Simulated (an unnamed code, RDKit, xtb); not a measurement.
# C4H8O2: which of the isomers drawn lies lowest?

A sample of isomers of C4H8O2 is drawn. Aim: find which of them has the lowest free energy at 298.15 K, then its properties. The sample is small against all isomers, and the most stable one of this formula need not be in it.

Plan: many cheap relaxations first (GFN2-xTB), then density-functional screening, relaxation at B3LYP/def2-SVP, vibrations (at GFN2-xTB) and a final energy. The numbers are computed, not measured.

### Step 1. Possible bonding patterns

Isomers were taken from a list of plausible structures; this is a sample, not all of them. That gives 14 candidates.

```csv
label,SMILES,spin
c033,C=COCOC,singlet
c120,CCCC(=O)O,singlet
c341,COCCC=O,singlet
c449,CCO[C@@H]1CO1,singlet
c451,CO[C@@H]1O[C@@H]1C,singlet
c459,C1COCOC1,singlet
c527,CC(C)C(=O)O,singlet
c554,C[C@@H](O)[C@H]1CO1,singlet
c651,CCOCC=O,singlet
c731,C1COCCO1,singlet
c769,CO[C@@H]1CCO1,singlet
c796,CO/C=C\CO,singlet
c836,CC1OCCO1,singlet
c915,C=COCCO,singlet
```

Candidates are built by distance geometry, with a force field where one applies, in up to four conformers (letters a to d).

### Step 2. Search with GFN2-xTB

All 38 starts are relaxed the same way. One of them, c915a (taken from a list of plausible isomers, embedded by distance geometry and MMFF94), in full:

start.xyz reads:

```xyz
14
c915a
C     -2.410805     3.200046    -0.832115
C     -2.761000     1.887637    -0.658828
C     -0.562239     1.023088    -0.487339
C      0.144099    -0.329643    -0.289238
O     -1.975476     0.802913    -0.494139
O     -0.183549    -0.853223     1.017136
H     -3.173665     3.944518    -0.989075
H     -1.405298     3.535327    -0.833591
H     -3.804502     1.592765    -0.661584
H     -0.302869     1.665957     0.375301
H     -0.214915     1.445586    -1.428117
H      1.221633    -0.267625    -0.319571
H     -0.211501    -1.083726    -1.048130
H     -1.216020    -0.860740     1.089643
```

On the command line:

```
$ xtb start.xyz --gfn 2 --opt
```

Standard output (excerpt; [...] marks lines left out):

```text
* xtb version 6.7.1
[...]
          :  # basis functions                  32          :
[...]
          :  # electrons                        36          :
[...]
          :  Hamiltonian                  GFN2-xTB          :
[...]
          :  net charge                          0          :
          :  unpaired electrons                  0          :
[...]
   *** convergence criteria satisfied after 10 iterations ***
[...]
   *** GEOMETRY OPTIMIZATION CONVERGED AFTER 6 ITERATIONS ***
[...]
   *** convergence criteria satisfied after 3 iterations ***
[...]
         ::                     SUMMARY                     ::
         :::::::::::::::::::::::::::::::::::::::::::::::::::::
         :: total energy             -20.731378963040 Eh    ::
         :: gradient norm              0.000808679517 Eh/a0 ::
         :: HOMO-LUMO gap              5.258695857636 eV    ::
         ::.................................................::
         :: SCC energy               -20.958287637731 Eh    ::
         :: -> isotropic ES            0.038243468465 Eh    ::
         :: -> anisotropic ES          0.002703124392 Eh    ::
         :: -> anisotropic XC          0.003458780147 Eh    ::
         :: -> dispersion             -0.007068662918 Eh    ::
         :: repulsion energy           0.226908674691 Eh    ::
         :: add. restraining           0.000000000000 Eh    ::
         :: total charge              -0.000000000000 e     ::
         :::::::::::::::::::::::::::::::::::::::::::::::::::::
[...]
        18        2.0000           -0.3887518             -10.5785 (HOMO)
        19                         -0.1954983              -5.3198 (LUMO)
[...]
     #   Z          covCN         q      C6AA      α(0)
     1   6          2.833    -0.140    31.577     9.208
     2   6          2.784     0.100    25.776     8.316
     3   6          3.696     0.067    19.623     6.337
     4   6          3.674     0.075    19.550     6.336
     5   8          1.704    -0.272    18.512     5.809
     6   8          1.656    -0.433    21.501     6.260
     7   1          0.926     0.041     2.432     2.439
     8   1          0.926     0.040     2.443     2.444
     9   1          0.925     0.048     2.346     2.395
    10   1          0.924     0.046     2.374     2.410
    11   1          0.924     0.035     2.521     2.483
    12   1          0.924     0.054     2.268     2.355
    13   1          0.923     0.037     2.494     2.470
    14   1          0.805     0.303     0.713     1.326
[...]
     #   Z sym  total        # sym  WBO       # sym  WBO       # sym  WBO
 ---------------------------------------------------------------------------
     1   6      3.979 --     2      1.875     7      0.977     8      0.973
                             5      0.135
     2   6      3.933 --     1      1.875     5      1.075     9      0.955
     3   6      3.949 --     4      0.992     5      0.968    11      0.967
                            10      0.966
     4   6      3.964 --     6      1.013     3      0.992    12      0.971
                            13      0.967
     5   8      2.240 --     2      1.075     3      0.968     1      0.135
     6   8      1.965 --     4      1.013    14      0.893
     7   1      0.998 --     1      0.977
     8   1      0.998 --     1      0.973
     9   1      0.997 --     2      0.955
    10   1      0.998 --     3      0.966
[...]
molecular dipole:
                 x           y           z       tot (Debye)
 q only:       -0.062       0.262      -0.308
   full:       -0.184       0.436      -0.456       1.671
molecular quadrupole (traceless):
[...]
          | TOTAL ENERGY              -20.731378963040 Eh   |
          | GRADIENT NORM               0.000808679517 Eh/α |
          | HOMO-LUMO GAP               5.258695857636 eV   |
           -------------------------------------------------
[...]
```

Hardware: 4 threads of Arm Neoverse V1, shared host.

### Step 3. What the search left

38 of the 38 relaxations converged. 38 distinct structures remain, the lowest 22 here:

```csv
label,start,SMILES after,spin,energy (kcal/mol)
c527a,drawn,CC(C)C(=O)O,singlet,0.0
c527b,drawn,CC(C)C(=O)O,singlet,0.3
c120a,drawn,CCCC(=O)O,singlet,0.7
c120c,drawn,CCCC(=O)O,singlet,1.0
c120b,drawn,CCCC(=O)O,singlet,1.0
c459a,drawn,C1COCOC1,singlet,8.3
c836a,drawn,CC1OCCO1,singlet,8.8
c459b,drawn,C1COCOC1,singlet,12.6
c731a,drawn,C1COCCO1,singlet,18.5
c451a,drawn,CO[C@@H]1O[C@@H]1C,singlet,26.6
c769a,drawn,CO[C@@H]1CCO1,singlet,26.9
c449c,drawn,CCO[C@@H]1CO1,singlet,28.2
c449b,drawn,CCO[C@@H]1CO1,singlet,29.0
c449a,drawn,CCO[C@@H]1CO1,singlet,29.1
c554a,drawn,C[C@@H](O)[C@H]1CO1,singlet,29.8
c554b,drawn,C[C@@H](O)[C@H]1CO1,singlet,30.5
c769b,drawn,CO[C@@H]1CCO1,singlet,30.5
c651d,drawn,CCOCC=O,singlet,31.7
c341c,drawn,COCCC=O,singlet,32.1
c341d,drawn,COCCC=O,singlet,32.5
c341a,drawn,COCCC=O,singlet,32.6
c651c,drawn,CCOCC=O,singlet,32.8
```

### Step 4. Second filter: single points

A choice of the minima (the low ones first, few conformers of a pattern, up to a cap) and the lowest that fell apart get a single point at r2SCAN-D4/def2-SVP on the tight-binding geometry, and one at HF/STO-3G for comparison. The lowest singlets are also tried as triplets at the same geometry (label ending in t). Within 60 kcal/mol but not screened, among others: c120b, c449a, c341c, c341d, c341a, c651c, c651a, c341b, c554c, c651b and 12 more. The first, c527a:

input.yaml reads:

```yaml
crystal:
  periodic: [false, false, false]
  atoms:
    - symbol: C
      position_ang: [-1.162128, -0.213719, 0.059450]
    - symbol: C
      position_ang: [-0.505025, 1.127566, 0.404937]
    - symbol: C
      position_ang: [-0.748746, 2.159693, -0.691031]
    - symbol: C
      position_ang: [0.977755, 0.875576, 0.571479]
    - symbol: O
      position_ang: [1.803451, 0.915609, -0.299796]
    - symbol: O
      position_ang: [1.286113, 0.555021, 1.836745]
    - symbol: H
      position_ang: [-2.233669, -0.078232, -0.065047]
    - symbol: H
      position_ang: [-0.992503, -0.938983, 0.851843]
    - symbol: H
      position_ang: [-0.749713, -0.603867, -0.868202]
    - symbol: H
      position_ang: [-0.896501, 1.480220, 1.362928]
    - symbol: H
      position_ang: [-0.320832, 3.120592, -0.415338]
    - symbol: H
      position_ang: [-1.815328, 2.286748, -0.857390]
    - symbol: H
      position_ang: [-0.282200, 1.830643, -1.616104]
    - symbol: H
      position_ang: [2.234152, 0.362338, 1.916264]
basis:
  gaussian: {orbitals: def2-SVP}
hamiltonian: {xc: r2scan, dispersion: d4}
scf: {lower_state_search: "off"}
```

On the command line:

```
$ dft run input.yaml --threads 4 --pin off --max-ram 8700MiB --events-out events.jsonl --progress --plain --runs-dir runs
```

Standard output (excerpt; [...] marks lines left out):

```text
Warning: RAYON_NUM_THREADS=4 ignored (pool sized by the plan → 4); use --threads N
Functional definition: r2SCAN
  name "r2SCAN"
[...]
1382 factors; their error is unknown
[...]
mean field -8362.42365046 eV, -307.3134009001 hartree, gradient 5.0e-6 eV, S^2 0.000000; 0 other end points of the search recorded, 0 dependent functions left out
reference -8362.42366031 eV, -307.3134012619 hartree; 24, 24 occupied and 100, 100 virtual orbitals, 1382 factors
Total energy: -8362.49393008 eV, -307.3159836283 hartree
Checks for a lower state left out: stability, starts, cluster_reference, orbital_swaps, neighbouring_geometries, increment
```

Run time: 1.5 s. Hardware: 4 threads of Arm Neoverse V1, shared host; peak memory 0.16 GiB.

Relative energies in kcal/mol, each column from its lowest structure that stays in one piece:

```csv
label,SMILES,spin,GFN2-xTB,HF/STO-3G,r2SCAN-D4/def2-SVP
c527a,CC(C)C(=O)O,singlet,0.0,18.2,0.0
c120a,CCCC(=O)O,singlet,0.7,17.7,0.5
c527b,CC(C)C(=O)O,singlet,0.3,18.1,0.8
c120c,CCCC(=O)O,singlet,1.0,18.2,1.8
c459a,C1COCOC1,singlet,8.3,2.3,31.3
c836a,CC1OCCO1,singlet,8.8,0.0,31.7
c459b,C1COCOC1,singlet,12.6,6.4,37.1
c651d,CCOCC=O,singlet,31.7,39.9,41.4
c731a,C1COCCO1,singlet,18.5,12.2,44.1
c554a,C[C@@H](O)[C@H]1CO1,singlet,29.8,46.5,50.5
c769a,CO[C@@H]1CCO1,singlet,26.9,23.9,51.4
c451a,CO[C@@H]1O[C@@H]1C,singlet,26.6,38.4,51.7
c554b,C[C@@H](O)[C@H]1CO1,singlet,30.5,48.1,52.1
c449c,CCO[C@@H]1CO1,singlet,28.2,41.0,54.4
c769b,CO[C@@H]1CCO1,singlet,30.5,26.6,54.7
c449b,CCO[C@@H]1CO1,singlet,29.0,41.6,55.5
c527at,CC(C)C(=O)O,triplet,–,–,122.8
c120at,CCCC(=O)O,triplet,–,–,124.6
```

Measured from c527a, GFN2-xTB misplaces c449b by 26 kcal/mol against r2SCAN-D4/def2-SVP, so minima dropped on its energies alone could hide the lowest isomer.

### Step 5. Refinement at B3LYP/def2-SVP

4 candidates are relaxed at B3LYP/def2-SVP (chosen among the lowest in one piece, one conformer a pattern). The first, c527a:

input.yaml reads:

```yaml
crystal:
  periodic: [false, false, false]
  atoms:
    - {symbol: C, position_ang: [-1.162128, -0.213719, 0.059450]}
    - {symbol: C, position_ang: [-0.505025, 1.127566, 0.404937]}
    - {symbol: C, position_ang: [-0.748746, 2.159693, -0.691031]}
    - {symbol: C, position_ang: [0.977755, 0.875576, 0.571479]}
    - {symbol: O, position_ang: [1.803451, 0.915609, -0.299796]}
    - {symbol: O, position_ang: [1.286113, 0.555021, 1.836745]}
    - {symbol: H, position_ang: [-2.233669, -0.078232, -0.065047]}
    - {symbol: H, position_ang: [-0.992503, -0.938983, 0.851843]}
    - {symbol: H, position_ang: [-0.749713, -0.603867, -0.868202]}
    - {symbol: H, position_ang: [-0.896501, 1.480220, 1.362928]}
    - {symbol: H, position_ang: [-0.320832, 3.120592, -0.415338]}
    - {symbol: H, position_ang: [-1.815328, 2.286748, -0.857390]}
    - {symbol: H, position_ang: [-0.282200, 1.830643, -1.616104]}
    - {symbol: H, position_ang: [2.234152, 0.362338, 1.916264]}
basis:
  gaussian: {orbitals: def2-SVP}
hamiltonian: {xc: {name: B3LYP}}
scf: {lower_state_search: off}
relax: {f_tol: 0.006}
```

On the command line:

```
$ dft run input.yaml --threads 4 --pin off --max-ram 8700MiB --events-out events.jsonl --progress --plain --runs-dir runs
```

Standard output (excerpt; [...] marks lines left out):

```text
Warning: RAYON_NUM_THREADS=4 ignored (pool sized by the plan → 4); use --threads N
[...]
Functional definition: B3LYP
  name "B3LYP"
[...]
1389 factors; integrals over basis functions are off by at most 3.3e-4 eV
[...]
mean field -8367.15603130 eV, -307.4873126882 hartree, gradient 5.9e-6 eV, S^2 0.000000; 0 other end points of the search recorded, 0 dependent functions left out
[...]
reference -8367.15626271 eV, -307.4873211923 hartree; 24, 24 occupied and 100, 100 virtual orbitals, 1389 factors
relax step   1: F+E_penalty+E_count = -8367.15603130 eV  Δ(F+E_penalty+E_count) = +0.000e0 eV  max|allowed force component| = 6.875e-1 eV/Å  Δτ_max = 0.0000 Å  (16 SCF iters, accepted)
[...]
relax step   6: F+E_penalty+E_count = -8367.20470665 eV  Δ(F+E_penalty+E_count) = -2.303e-3 eV  max|allowed force component| = 1.861e-1 eV/Å  Δτ_max = 0.0963 Å  (20 SCF iters, accepted)
[...]
Atom 5 at     1.242767     0.219264     1.721237 Å, force    -0.000460     0.001027    -0.000628 eV/Å
Atom 6 at    -2.249201    -0.089879    -0.001005 Å, force     0.000134    -0.000232     0.000043 eV/Å
Atom 7 at    -0.991232    -0.909874     0.961971 Å, force    -0.000078     0.000273    -0.000071 eV/Å
Atom 8 at    -0.770204    -0.683278    -0.793910 Å, force    -0.000238     0.000068     0.000083 eV/Å
Atom 9 at    -0.903548     1.546502     1.322820 Å, force     0.000236     0.000421     0.000731 eV/Å
Atom 10 at    -0.278900     3.116661    -0.542039 Å, force     0.000022    -0.000507     0.000205 eV/Å
Atom 11 at    -1.826088     2.298331    -0.893259 Å, force     0.000037     0.000035    -0.000122 eV/Å
Atom 12 at    -0.321256     1.775223    -1.699768 Å, force    -0.000161     0.000131     0.000085 eV/Å
Atom 13 at     2.209675     0.145156     1.796346 Å, force     0.000190     0.000757    -0.000434 eV/Å
Dipole moment:    -0.204214    -0.153031     0.199831 e Å
Checks for a lower state left out: stability, starts, cluster_reference, orbital_swaps, neighbouring_geometries, increment
```

It took 36 s on 4 threads of Arm Neoverse V1, shared host; peak memory 0.28 GiB.

Energy change by step (eV): 0.0000, -0.0362, -0.0405, -0.0429, -0.0464, -0.0487, -0.0505, -0.0357, -0.0526, -0.0531, -0.0538, -0.0545, -0.0543, -0.0542, -0.0547, -0.0547, -0.0549, -0.0549, -0.0549, -0.0550, -0.0550, -0.0550.

After the run. Bond lengths: C1–C2 1.540 Å, C2–C3 1.528 Å, C2–C4 1.522 Å, C4–O5 1.206 Å, C4–O6 1.352 Å, C1–H7 1.101 Å, C1–H8 1.099 Å, C1–H9 1.102 Å, C2–H10 1.105 Å, C3–H11 1.100 Å, C3–H12 1.101 Å, C3–H13 1.101 Å, O6–H14 0.973 Å. Some angles: C1–C2–C3 112.6°, C1–C2–C4 110.5°, C3–C2–C4 110.9°, C2–C4–O5 126.0°, C2–C4–O6 111.9°, O5–C4–O6 122.1°, C1–C2–H10 107.5°, C3–C2–H10 109.6°, C4–C2–H10 105.5°, C2–C1–H7 110.2°.

### Step 6. The relaxed candidates

```csv
label,spin,r2SCAN-D4/def2-SVP (kcal/mol),"B3LYP/def2-SVP, relaxed (kcal/mol)",time
c120a,singlet,0.5,0.0,9.6 s
c527a,singlet,0.0,0.1,36 s
c836a,singlet,31.7,30.5,18 s
c459a,singlet,31.3,31.5,9.9 s
```

c120a: Bond lengths: C1–C2 1.528 Å, C2–C3 1.527 Å, C3–C4 1.512 Å, C4–O5 1.206 Å, C4–O6 1.351 Å, C1–H7 1.103 Å, C1–H8 1.101 Å, C1–H9 1.103 Å, C2–H10 1.103 Å, C2–H11 1.103 Å, C3–H12 1.105 Å, C3–H13 1.105 Å, O6–H14 0.973 Å. Some angles: C1–C2–C3 112.9°, C2–C3–C4 113.7°, C3–C4–O5 126.0°, C3–C4–O6 111.6°, O5–C4–O6 122.4°, C1–C2–H10 110.2°, C1–C2–H11 110.2°, C3–C2–H10 108.9°, C3–C2–H11 108.9°, C2–C1–H7 111.5°.

c527a: Bond lengths: C1–C2 1.540 Å, C2–C3 1.528 Å, C2–C4 1.522 Å, C4–O5 1.206 Å, C4–O6 1.352 Å, C1–H7 1.101 Å, C1–H8 1.099 Å, C1–H9 1.102 Å, C2–H10 1.105 Å, C3–H11 1.100 Å, C3–H12 1.101 Å, C3–H13 1.101 Å, O6–H14 0.973 Å. Some angles: C1–C2–C3 112.6°, C1–C2–C4 110.5°, C3–C2–C4 110.9°, C2–C4–O5 126.0°, C2–C4–O6 111.9°, O5–C4–O6 122.1°, C1–C2–H10 107.5°, C3–C2–H10 109.6°, C4–C2–H10 105.5°, C2–C1–H7 110.2°.

c836a: Bond lengths: C1–C2 1.510 Å, C3–C4 1.541 Å, C2–O5 1.407 Å, C3–O5 1.413 Å, C2–O6 1.420 Å, C4–O6 1.420 Å, C1–H7 1.100 Å, C1–H8 1.100 Å, C1–H9 1.100 Å, C2–H10 1.115 Å, C3–H11 1.100 Å, C3–H12 1.109 Å, C4–H13 1.104 Å, C4–H14 1.104 Å. Some angles: C1–C2–O5 110.9°, C1–C2–O6 111.0°, O5–C2–O6 106.0°, C3–C4–O6 103.7°, C4–C3–O5 102.9°, C2–O5–C3 105.1°, C2–O6–C4 108.4°, C1–C2–H10 110.8°, O5–C2–H10 109.4°, O6–C2–H10 108.7°.

c459a: Bond lengths: C1–C2 1.530 Å, C1–C4 1.530 Å, C2–O5 1.419 Å, C3–O5 1.400 Å, C3–O6 1.400 Å, C4–O6 1.419 Å, C1–H7 1.103 Å, C1–H8 1.102 Å, C2–H9 1.112 Å, C2–H10 1.100 Å, C3–H11 1.099 Å, C3–H12 1.117 Å, C4–H13 1.100 Å, C4–H14 1.112 Å. Some angles: C1–C2–O5 110.4°, C2–C1–C4 108.9°, C1–C4–O6 110.4°, C2–O5–C3 111.8°, O5–C3–O6 113.0°, C3–O6–C4 111.8°, C1–C2–H9 109.9°, C1–C2–H10 111.9°, O5–C2–H9 109.8°, O5–C2–H10 107.0°.

### Step 7. Harmonic analysis of the finalists

The lowest few in one piece go on as finalists. In this search the thermal terms come from GFN2-xTB at its own nearest minimum. The first, c120a:

start.xyz reads:

```xyz
14
c120a
C     -2.092525     0.535271    -0.777944
C     -0.975181     1.381584    -0.168517
C      0.189233     0.541206     0.350860
C      1.310244     1.359496     0.951845
O      1.347088     2.562575     1.026913
O      2.307811     0.574416     1.413718
H     -2.515820    -0.167915    -0.040956
H     -2.917012     1.166957    -1.143893
H     -1.727955    -0.062292    -1.630564
H     -1.369895     1.995707     0.657852
H     -0.593352     2.101155    -0.911516
H      0.628014    -0.079832    -0.450796
H     -0.142756    -0.180371     1.118633
H      2.983684     1.170721     1.779244
```

On the command line:

```
$ xtb start.xyz --gfn 2 --ohess tight
```

Standard output (excerpt; [...] marks lines left out):

```text
* xtb version 6.7.1
[...]
          :  # basis functions                  32          :
[...]
          :  # electrons                        36          :
[...]
          :  Hamiltonian                  GFN2-xTB          :
[...]
          :  net charge                          0          :
          :  unpaired electrons                  0          :
[...]
   *** convergence criteria satisfied after 10 iterations ***
[...]
   *** GEOMETRY OPTIMIZATION CONVERGED AFTER 7 ITERATIONS ***
[...]
   *** convergence criteria satisfied after 3 iterations ***
[...]
         ::                     SUMMARY                     ::
         :::::::::::::::::::::::::::::::::::::::::::::::::::::
         :: total energy             -20.788514789388 Eh    ::
         :: gradient norm              0.000079166232 Eh/a0 ::
         :: HOMO-LUMO gap              5.132756472157 eV    ::
         ::.................................................::
         :: SCC energy               -21.017383818164 Eh    ::
         :: -> isotropic ES            0.049768277317 Eh    ::
         :: -> anisotropic ES          0.002706448000 Eh    ::
         :: -> anisotropic XC          0.003945142515 Eh    ::
         :: -> dispersion             -0.006960748240 Eh    ::
         :: repulsion energy           0.228869028776 Eh    ::
         :: add. restraining           0.000000000000 Eh    ::
         :: total charge               0.000000000000 e     ::
         :::::::::::::::::::::::::::::::::::::::::::::::::::::
[...]
        18        2.0000           -0.4219697             -11.4824 (HOMO)
        19                         -0.2333444              -6.3496 (LUMO)
[...]
molecular dipole:
                 x           y           z       tot (Debye)
 q only:       -0.093      -0.689      -0.081
   full:        0.050      -0.740      -0.013       1.886
molecular quadrupole (traceless):
[...]
          | TOTAL ENERGY              -20.788514789389 Eh   |
          | TOTAL ENTHALPY            -20.664213045277 Eh   |
          | TOTAL FREE ENERGY         -20.703773252037 Eh   |
          | GRADIENT NORM               0.000079223770 Eh/α |
[...]
```

### Step 8. Thermal terms of the finalists

As xtb prints them, at 298.15 K, with its own treatment of low modes:

```csv
label,SMILES,spin,lowest mode (cm⁻¹),zero-point (kcal/mol),G − E (kcal/mol)
c120a,CCCC(=O)O,singlet,27,72.9,53.2
c527a,CC(C)C(=O)O,singlet,26,72.8,53.4
c836a,CC1OCCO1,singlet,46,73.3,54.3
c459a,C1COCOC1,singlet,245,74.4,56.6
```

### Step 9. Last filter: a higher level

Each finalist gets a single point at CCSD(T)/def2-SVP + MP2/def2-TZVPP - MP2/def2-SVP.

c120a, CCSD(T)/def2-SVP:

input.yaml reads:

```yaml
crystal:
  periodic: [false, false, false]
  atoms:
    - symbol: C
      position_ang: [-2.092525, 0.535271, -0.777944]
    - symbol: C
      position_ang: [-0.975181, 1.381584, -0.168517]
    - symbol: C
      position_ang: [0.189233, 0.541206, 0.350860]
    - symbol: C
      position_ang: [1.310244, 1.359496, 0.951845]
    - symbol: O
      position_ang: [1.347088, 2.562575, 1.026913]
    - symbol: O
      position_ang: [2.307811, 0.574416, 1.413718]
    - symbol: H
      position_ang: [-2.515820, -0.167915, -0.040956]
    - symbol: H
      position_ang: [-2.917012, 1.166957, -1.143893]
    - symbol: H
      position_ang: [-1.727955, -0.062292, -1.630564]
    - symbol: H
      position_ang: [-1.369895, 1.995707, 0.657852]
    - symbol: H
      position_ang: [-0.593352, 2.101155, -0.911516]
    - symbol: H
      position_ang: [0.628014, -0.079832, -0.450796]
    - symbol: H
      position_ang: [-0.142756, -0.180371, 1.118633]
    - symbol: H
      position_ang: [2.983684, 1.170721, 1.779244]
basis:
  gaussian:
    orbitals: def2-SVP
correlation:
  method: ccsd_t
  frozen_orbitals: {C: 1, O: 1, H: 0}
```

On the command line:

```
$ dft run input.yaml --threads 4 --pin off --max-ram 8700MiB --events-out events.jsonl --progress --plain --runs-dir runs
```

Standard output (excerpt; [...] marks lines left out):

```text
Warning: RAYON_NUM_THREADS=4 ignored (pool sized by the plan → 4); use --threads N
Functional definition: HF
  name "HF"
[...]
1260 factors; integrals over basis functions are off by at most 1.1e-3 eV
[...]
mean field -8317.27298375 eV, -305.6541445028 hartree, gradient 8.4e-6 eV, S^2 0.000000; 0 other end points of the search recorded, 0 dependent functions left out
6 core orbitals not correlated: weight in the atoms' cores, before any rotation towards them, 1.000 or more for the frozen orbitals, at most 0.000 for the correlated occupied ones
reference -8317.27298375 eV, -305.6541445028 hartree; 18, 18 occupied and 100, 100 virtual orbitals, 1260 factors
second order -25.13795773 eV of doubles, -0.00000000 eV of singles
cycle   1  -25.71163413 eV  change   -5.7e-1 eV  update   1.2e-1
[...]
cycle   9  -26.52899184 eV  change   -1.9e-5 eV  update   1.9e-5
perturbative correction -0.80255026 eV, -0.0294931781 hartree
Total energy: -8344.60452586 eV, -306.6585601492 hartree
```

Run time: 17 s. Hardware: 4 threads of Arm Neoverse V1, shared host; peak memory 0.85 GiB.

(Continued in part 2 of 2.)
